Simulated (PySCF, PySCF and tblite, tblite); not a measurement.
# C5H6O: telling isomers apart by computed NMR, part 4 of 4

PySCF and tblite. Atoms count from 0. The steps go on from the part before.

## Step 24: Assigning the signals

What the job is given:

```
{"job": {"study": "set", "relation": "regioisomers", "members": [{"smiles": "[OH:1][C:2]1=[CH:3][CH2:4][CH:5]=[CH:6]1"}, {"smiles": "[OH:1][CH:2]1[CH:3]=[CH:4][CH:5]=[CH:6]1"}, {"smiles": "[OH:1][C:2]1=[CH:3][CH:4]=[CH:5][CH2:6]1"}], "charge": 0, "search": {"seed": 2379, "n_embed": 60, "ff_keep": 14, "window": 2.5, "nmax": 6, "temps": [250, 298.15, 350], "t_ref": 298.15, "order": 0.0005}, "level": {"nmr": {"xc": "mPW1PW91", "basis": "pcSseg-1", "solvent": "methanol"}, "sp": {"xc": "B3LYP", "basis": "def2-SVP", "solvent": "methanol"}}, "dp4": {"C": [1.5, 10], "H": [0.2, 10]}, "second_levels": [{"nmr": {"xc": "wB97X-D", "basis": "6-311+G(2d,p)"}, "wide": true, "sp": {"xc": "HSE06", "basis": "def2-SVP"}, "alter": {"geometry": "GFN1-xTB"}, "change": "wB97X-D/6-311+G(2d,p); energies HSE06/def2-SVP; GFN1-xTB geometries"}, {"nmr": {"xc": "HF", "basis": "pcSseg-1", "solvent": "tetrahydrofuran", "scf": {"conv": 1e-06}}, "wide": true, "change": "HF/pcSseg-1; solvent tetrahydrofuran; conv 1e-06"}], "kind": "set"}, "charge": 0, "multiplicity": 1}
O      2.297972     0.568670     0.237617
C      0.985163     0.254426     0.100503
C      0.401268    -0.955342     0.055009
C     -1.073244    -0.778643    -0.106859
C     -1.225330     0.706687    -0.144378
C     -0.027433     1.289090    -0.023385
H      2.816816    -0.240643     0.304982
H      0.879194    -1.915891     0.119562
H     -1.633245    -1.217469     0.722210
H     -1.444683    -1.242692    -1.023548
H     -2.176976     1.192967    -0.253977
H      0.201695     2.338153    -0.013763
```

The log of the run:

```text
isomer  G rel   conformers  SMILES
A     0.107      2   OC1=CCC=C1
B    10.732      1   OC1C=CC=C1
C     0.000      2   OC1=CC=CC1

signals of isomer B at the second level: probabilities [0.0, 1.0, 0.0]

signals of isomer A at the second level: probabilities [1.0, 0.0, 0.0]
```

The 3 candidates (regioisomers), with energies and dipoles from their ensembles above, at 298 K; shieldings at mPW1PW91/pcSseg-1 in methanol:

```
isomer      SMILES  conformers     ΔE     ΔG  μ rms (D)
     A  OC1=CCC=C1           2   0.11   0.11       1.80
     B  OC1C=CC=C1           1  10.85  10.73       1.59
     C  OC1=CC=CC1           2   0.00   0.00       1.90
```

Energies in kcal/mol.

The signals of isomer B, computed at a second level (wB97X-D/6-311+G(2d,p) on GFN1-xTB geometries), stand in for a spectrum. The test takes 5 C values, 5 H values (hydrogens on carbon alone). Each candidate's shieldings are matched to them as sorted lists by a straight-line fit, or by a shift alone where signals are few or close (slope 1; a small slope inflates the errors), and the errors are weighed by Student-t tails (C: width 1.5 ppm, H: width 0.2 ppm).

```
candidate  C slope  C mean error  C largest  H slope  H mean error  H largest   P(C)   P(H)  P(all)
        A     1.76           6.2       13.8     1.52          0.61       1.48    0.0    0.0     0.0
        B     1.01           0.5        0.6     0.95          0.01       0.02  100.0  100.0   100.0
        C     1.75           7.7       16.7     1.41          0.60       1.50    0.0    0.0     0.0
```

Errors in ppm, probabilities in per cent.

The signals of isomer A, computed at a second level (HF/pcSseg-1 in tetrahydrofuran), stand in for a spectrum. The test takes 5 C values, 5 H values (hydrogens on carbon alone). Each candidate's shieldings are matched to them as sorted lists by a straight-line fit, or by a shift alone where signals are few or close (slope 1; a small slope inflates the errors), and the errors are weighed by Student-t tails (C: width 1.5 ppm, H: width 0.2 ppm).

```
candidate  C slope  C mean error  C largest  H slope  H mean error  H largest   P(C)  P(H)  P(all)
        A     0.93           1.4        3.1     0.90          0.05       0.11  100.0  98.4   100.0
        B     0.48          12.3       28.4     0.23          1.52       3.37    0.0   0.0     0.0
        C     0.94           7.0       13.4     0.82          0.18       0.40    0.0   1.6     0.0
```

Errors in ppm, probabilities in per cent.

## Step 25: What came out

The summary covers parts 1 to 4.

```
                                                     quantity                                                 value
                                         conformers, isomer A   2; the first in weight is no. 1 (Cs), 72 % at 298 K
                            root-mean-square dipole, isomer A                                                1.80 D
averaged 13C shifts, isomer A (mPW1PW91/pcSseg-1 in methanol)                  167.6, 146.6, 136.6, 106.6, 43.2 ppm
 averaged 1H shifts, isomer A (mPW1PW91/pcSseg-1 in methanol)                      6.91, 6.62, 5.47, 5.29, 3.28 ppm
                                         conformers, isomer B  1; the first in weight is no. 1 (Cs), 100 % at 298 K
                            root-mean-square dipole, isomer B                                                1.59 D
averaged 13C shifts, isomer B (mPW1PW91/pcSseg-1 in methanol)                                149.4, 140.0, 87.1 ppm
 averaged 1H shifts, isomer B (mPW1PW91/pcSseg-1 in methanol)                            6.77, 6.64, 5.16, 0.93 ppm
                                         conformers, isomer C   2; the first in weight is no. 1 (Cs), 67 % at 298 K
                            root-mean-square dipole, isomer C                                                1.90 D
averaged 13C shifts, isomer C (mPW1PW91/pcSseg-1 in methanol)                  177.2, 140.6, 126.1, 107.1, 44.0 ppm
 averaged 1H shifts, isomer C (mPW1PW91/pcSseg-1 in methanol)                      6.62, 5.91, 5.60, 5.56, 3.17 ppm
                                        lowest in free energy              A, C, within 0.5 kcal/mol of one another
  signals of B (wB97X-D/6-311+G(2d,p) on GFN1-xTB geometries)                                     best fit B, 100 %
                signals of A (HF/pcSseg-1 in tetrahydrofuran)                                     best fit A, 100 %
```

In words: Conformer 1 leads for isomer A with 72 % at 298 K, and its share goes from 76 % at 250 K to 69 % at 350 K. Among conformers of isomer A over 5 %, H6 differs by 0.32 ppm, while the average moves by 0.02 ppm from 250 to 350 K. Protons on O, N, S or Se exchange and bind to solvent, so their values hold for the lone molecule only. The search found one conformer for isomer B in the window, so the averages are its own values. Conformer 1 leads for isomer C with 67 % at 298 K, and its share goes from 71 % at 250 K to 64 % at 350 K. Among conformers of isomer C over 5 %, C5 differs by 2.1 ppm, while the average moves by 0.1 ppm from 250 to 350 K. Between mPW1PW91/pcSseg-1 in methanol and wB97X-D/6-311+G(2d,p), O0 of isomer B changes most, by 12.3 ppm of raw shielding (the geometries differ too). Going from mPW1PW91/pcSseg-1 in methanol to HF/pcSseg-1 in tetrahydrofuran moves O0 of isomer A most, by 27.5 ppm of raw shielding; the energies behind both averages, dispersion terms included where typed, rank the same conformer first. The test names the right isomer, B, with 100 %. The test names the right isomer, A, with 100 %. The stand-in spectrum is computed, so it shares conformers and some errors with the candidates; a measured one would test harder.
